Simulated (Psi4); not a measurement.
# CH4N2S (SMILES NC(N)=S) at MP2/cc-pVDZ (density fitting, density fitting for correlation, sweep point 1)

Aim: the vertical ionisation energy of CH4N2S at MP2/cc-pVDZ (density fitting, density fitting for correlation, sweep point 1), from 2 runs. 

Program for the calculation: Psi4 1.11.

**1. The molecule**

CH4N2S: 8 atoms, total charge 0, spin state singlet. SMILES: `NC(N)=S`. Geometry: relaxed at PBE0-D4/def2-TZVP. This is one conformer, not always the lowest.

Bond lengths: N1–C2 1.355 Å, C2–N3 1.355 Å, C2–S4 1.656 Å, N1–H5 1.005 Å, N1–H6 1.007 Å, N3–H7 1.005 Å, N3–H8 1.007 Å. Angles: N1–C2–N3 114.9°, N1–C2–S4 122.5°, N3–C2–S4 122.5°, C2–N1–H5 115.6°, C2–N1–H6 120.3°, C2–N3–H7 115.6°, C2–N3–H8 120.3°, H5–N1–H6 117.1°, H7–N3–H8 117.1°.

**2. A single-point energy at MP2/cc-pVDZ (density fitting, density fitting for correlation, sweep point 1)**

Input file job.dat:

```
memory 1600 mb

molecule geom {
  0 1
  N      0.139170     1.124690    -0.314810
  C     -0.211140    -0.183550    -0.349750
  N      0.125480    -0.894630     0.753200
  S     -0.991870    -0.862260    -1.643000
  H     -0.222080     1.691000    -1.061710
  H      0.309600     1.581210     0.566090
  H     -0.004930    -1.888350     0.685650
  H      0.855790    -0.568120     1.364330
  units angstrom
  symmetry c1
}

set {
  basis           cc-pVDZ
  puream          true
  scf_type        df
  num_frozen_docc 8
}

energy('mp2')
print_variables()
```

Launch:

```sh
$ psi4 job.dat job.out -n 1
```

job.out:

```text
[...]
  Running in c1 symmetry.
[...]
  Nuclear repulsion =  158.226581151710548
[...]
  Multiplicity = 1
[...]
  Nalpha       = 20
  Nbeta        = 20
[...]
    Number of basis functions: 80
[...]
   @DF-RHF iter   1:  -546.54433108781268   -3.40132e-01   5.44940e-03 DIIS/ADIIS
[...]
   @DF-RHF iter  12:  -546.65404651696906   -3.29692e-12   4.84245e-09 DIIS
[...]
    Orbital Energies [Eh]
    ---------------------
    Doubly Occupied:
       1A    -91.876057     2A    -15.603105     3A    -15.603077
       4A    -11.376464     5A     -8.881096     6A     -6.563748
       7A     -6.560296     8A     -6.559485     9A     -1.307925
      10A     -1.193538    11A     -0.975328    12A     -0.821333
      13A     -0.742207    14A     -0.723269    15A     -0.651212
      16A     -0.577394    17A     -0.504073    18A     -0.437144
      19A     -0.319886    20A     -0.314329
[...]
  @DF-RHF Final Energy:  -546.65404651696906
   => Energetics <=
    Nuclear Repulsion Energy =            158.2265811517105476
    One-Electron Energy =               -1066.5793259209119697
    Two-Electron Energy =                 361.6986982522323046
    Total Energy =                       -546.6540465169691743
[...]
 Multipole Moments:
 ------------------------------------------------------------------------------------
     Multipole            Electronic (a.u.)      Nuclear  (a.u.)        Total (a.u.)
 ------------------------------------------------------------------------------------
 L = 1.  Multiply by 2.5417464519 to convert [e a0] to [Debye]
 Dipole X            :         -1.3048823            2.3207811            1.0158988
 Dipole Y            :         -1.1343527            2.0175071            0.8831544
 Dipole Z            :         -2.1614951            3.8442639            1.6827688
 Magnitude           :                                                    2.1549299
[...]
```

Run time: 3.6 s. Hardware: 1 thread of Intel Xeon at 2.70GHz, shared host; peak memory 0.28 GiB.

**3. The doublet cation**

Edit job.dat of step 2 so:

```diff
@@ -2,4 +2,4 @@
 
-molecule geom {
-  0 1
+molecule system {
+  1 2
   N      0.139170     1.124690    -0.314810
@@ -12,3 +12,2 @@
   H      0.855790    -0.568120     1.364330
-  units angstrom
   symmetry c1
@@ -17,3 +16,3 @@
 set {
-  basis           cc-pVDZ
+  reference       uhf
   puream          true
@@ -21,5 +20,5 @@
   num_frozen_docc 8
+  maxiter         100
 }
 
-energy('mp2')
-print_variables()
+result = energy('mp2/cc-pVDZ')
```

Launch:

```sh
$ psi4 job.dat job.out -n 1
```

job.out:

```text
[...]
  Running in c1 symmetry.
[...]
  Nuclear repulsion =  158.226581151710548
[...]
  Multiplicity = 2
[...]
  Nalpha       = 20
  Nbeta        = 19
[...]
    Number of basis functions: 80
[...]
   @DF-UHF iter   1:  -546.28722059462063   -8.30218e-02   5.20357e-03 ADIIS/DIIS
[...]
   @DF-UHF iter  18:  -546.39208853770913   -1.70530e-12   5.88238e-09 DIIS
[...]
   @S^2 Observed:                7.612185132E-01
[...]
    Orbital Energies [Eh]
    ---------------------
    Alpha Occupied:
       1A    -92.226992     2A    -15.825233     3A    -15.825202
       4A    -11.622840     5A     -9.231962     6A     -6.927172
       7A     -6.909213     8A     -6.905912     9A     -1.538315
      10A     -1.414170    11A     -1.289018    12A     -1.055539
      13A     -0.966932    14A     -0.959260    15A     -0.867594
      16A     -0.807597    17A     -0.795878    18A     -0.690696
      19A     -0.644365    20A     -0.622575
    Alpha Virtual:
      21A     -0.078820    22A     -0.017457    23A     -0.001593
      24A      0.030152    25A      0.073397    26A      0.075693
[...]
  @DF-UHF Final Energy:  -546.39208853770913
   => Energetics <=
    Nuclear Repulsion Energy =            158.2265811517105476
    One-Electron Energy =               -1055.9137472420477479
    Two-Electron Energy =                 351.2950775526280722
    Total Energy =                       -546.3920885377091281
  UHF NO Occupations:
  HONO-2 :   18  A 1.9995052
  HONO-1 :   19  A 1.9951422
[...]
 Multipole Moments:
 ------------------------------------------------------------------------------------
     Multipole            Electronic (a.u.)      Nuclear  (a.u.)        Total (a.u.)
 ------------------------------------------------------------------------------------
 L = 1.  Multiply by 2.5417464519 to convert [e a0] to [Debye]
 Dipole X            :         -1.8107572            2.3207811            0.5100240
 Dipole Y            :         -1.5741193            2.0175071            0.4433877
 Dipole Z            :         -2.9994633            3.8442639            0.8448006
 Magnitude           :                                                    1.0818527
[...]
```

Wall time 3.9 s (1 thread of Intel Xeon at 2.70GHz, shared host); peak memory 0.28 GiB.

**4. Summary of results**

Level: MP2/cc-pVDZ (density fitting, density fitting for correlation, sweep point 1), 8 core orbitals frozen.

```
                                                                  quantity          value
                                              singlet CH4N2S: total energy  -547.24831 Eh
                       singlet CH4N2S: HOMO energy (Hartree–Fock orbitals)       -8.55 eV
                       singlet CH4N2S: LUMO energy (Hartree–Fock orbitals)        4.22 eV
                     singlet CH4N2S: HOMO–LUMO gap (Hartree–Fock orbitals)       12.77 eV
               singlet CH4N2S: correlation energy (8 core orbitals frozen)     -594.3 mEh
                                              doublet cation: total energy  -546.95455 Eh
doublet cation: HOMO energy (Hartree–Fock orbitals) (highest over α and β)      -16.31 eV
 doublet cation: LUMO energy (Hartree–Fock orbitals) (lowest over α and β)       -5.84 eV
               doublet cation: correlation energy (8 core orbitals frozen)     -562.5 mEh
                         doublet cation: ⟨S²⟩ of the reference determinant          0.761
                        vertical ionisation energy (to the doublet cation)       7.993 eV
```

In words: The vertical ionisation energy comes to 7.99 eV (184 kcal/mol).
